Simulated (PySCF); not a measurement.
One formula, C3H4F2, several structures.

PySCF, CAM-B3LYP/def2-SVPD, density fitting, gas phase; each molecule at its own PBE0-D3(BJ)/def2-SVP geometry, one conformer. Singlet excitations by full TDDFT with frozen cores, triplets by Tamm–Dancoff TDDFT and ionisation energies by ΔSCF, from the lowest of the holes tried. 

Torsions of the conformers computed, which needn't be the lowest (atom-mapped SMILES):
- `[CH2:1]=[C:2]([F:3])[CH2:4][F:5]`: C1–C2–C4–F5 0°
- `[F:1]/[CH:2]=[CH:3]\[CH2:4][F:5]`: C2–C3–C4–F5 129°
- `[F:1]/[CH:2]=[CH:3]/[CH2:4][F:5]`: C2–C3–C4–F5 0°
- `[CH2:1]=[CH:2][CH:3]([F:4])[F:5]`: C1–C2–C3–F4 7°

Reference: `F[C@@H]1C[C@@H]1F`, with HOMO energy -9.84 eV, LUMO energy 1.22 eV, lowest singlet excitation 7.54 eV, lowest triplet excitation 7.15 eV, mean polarisability 36.2 au, dipole moment 2.97 D and vertical ionisation energy 10.97 eV.

Changes against it:

```json
{"molecule": "C/C(F)=C/F", "Δ electronic energy (kcal/mol)": "-11.8", "Δ HOMO energy (eV)": "+1.21", "Δ LUMO energy (eV)": "-0.06", "Δ lowest singlet excitation (eV)": "-1.09", "Δ lowest triplet excitation (eV)": "-2.80", "Δ mean polarisability (au)": "+3.9", "Δ dipole moment (D)": "-0.11", "Δ vertical ionisation energy (eV)": "-1.21"}
{"molecule": "F/C=C/CF", "Δ electronic energy (kcal/mol)": "-9.6", "Δ HOMO energy (eV)": "+0.90", "Δ LUMO energy (eV)": "+0.06", "Δ lowest singlet excitation (eV)": "-0.30", "Δ lowest triplet excitation (eV)": "-2.78", "Δ mean polarisability (au)": "+3.5", "Δ dipole moment (D)": "-1.14", "Δ vertical ionisation energy (eV)": "-0.90"}
{"molecule": "FC1(F)CC1", "Δ electronic energy (kcal/mol)": "-9.4", "Δ HOMO energy (eV)": "-0.08", "Δ LUMO energy (eV)": "+0.20", "Δ lowest singlet excitation (eV)": "+0.69", "Δ lowest triplet excitation (eV)": "+0.95", "Δ mean polarisability (au)": "+0.3", "Δ dipole moment (D)": "-0.61", "Δ vertical ionisation energy (eV)": "+0.08"}
{"molecule": "C=CC(F)F", "Δ electronic energy (kcal/mol)": "-16.5", "Δ HOMO energy (eV)": "+0.05", "Δ LUMO energy (eV)": "-0.69", "Δ lowest singlet excitation (eV)": "+0.04", "Δ lowest triplet excitation (eV)": "-2.78", "Δ mean polarisability (au)": "+3.6", "Δ dipole moment (D)": "-0.74", "Δ vertical ionisation energy (eV)": "-0.05"}
{"molecule": "C/C(F)=C\\F", "Δ electronic energy (kcal/mol)": "-11.8", "Δ HOMO energy (eV)": "+1.24", "Δ LUMO energy (eV)": "+0.11", "Δ lowest singlet excitation (eV)": "-0.74", "Δ lowest triplet excitation (eV)": "-2.90", "Δ mean polarisability (au)": "+3.7", "Δ dipole moment (D)": "-2.28", "Δ vertical ionisation energy (eV)": "-1.23"}
```

Rows whose labels were lost:

```
row  Δ electronic energy (kcal/mol)  Δ HOMO energy (eV)  Δ LUMO energy (eV)  Δ lowest singlet excitation (eV)  Δ lowest triplet excitation (eV)  Δ mean polarisability (au)  Δ dipole moment (D)  Δ vertical ionisation energy (eV)
  P                           -11.8               +0.73               -0.02                             -0.15                             -2.69                        +3.6                -2.65                              -0.74
  Q                           -10.0               +0.55               -0.35                             -0.28                             -2.80                        +3.7                -1.05                              -0.55
  R                            -2.6               -0.05               +0.36                             +0.30                             +0.28                         0.0                -1.74                              +0.05
```

Which row belongs to which of `F[C@@H]1C[C@H]1F`, `C=C(F)CF` and `F/C=C\CF`?

P = `C=C(F)CF`, Q = `F/C=C\CF` and R = `F[C@@H]1C[C@H]1F`. P and Q are told apart most clearly by the dipole moment (-2.65 against -1.05 D); P and R are told apart most clearly by the lowest triplet excitation (-2.69 against +0.28 eV); Q and R are told apart most clearly by the lowest triplet excitation (-2.80 against +0.28 eV).

Which row has the smallest HOMO–LUMO gap and which the largest, and does the HOMO or the LUMO shift more there?

Smallest, counted from the reference: `C/C(F)=C/F`, -1.27 eV (HOMO +1.21, LUMO -0.06), the larger shift being that of the HOMO. Largest: R, +0.41 eV (HOMO -0.05, LUMO +0.36), the larger shift being that of the LUMO.

Fit a straight line for the change of the mean polarisability against that of the lowest triplet excitation over the labelled rows, and test it on P, Q and R.

Over the 5 labelled rows the slope is -0.896 au/eV, the intercept +1.2 au, r = -1.00 and the standard error 0.17 au. P: predicted +3.6, computed +3.6 au; Q: predicted +3.7, computed +3.7 au; R: predicted +0.9, computed 0.0 au. The mean miss is 0.33 au, against 1.4 au for guessing the labelled rows' mean: the line carries over to these rows.

Cost: 9 timed runs behind this (TDDFT CAM-B3LYP/def2-SVPD; inputs of 9 atoms) took 16 to 28 s of wall time each (median 24 s), on one thread of Arm Neoverse V1 (where recorded). Some hosts were shared, so the times are rough.
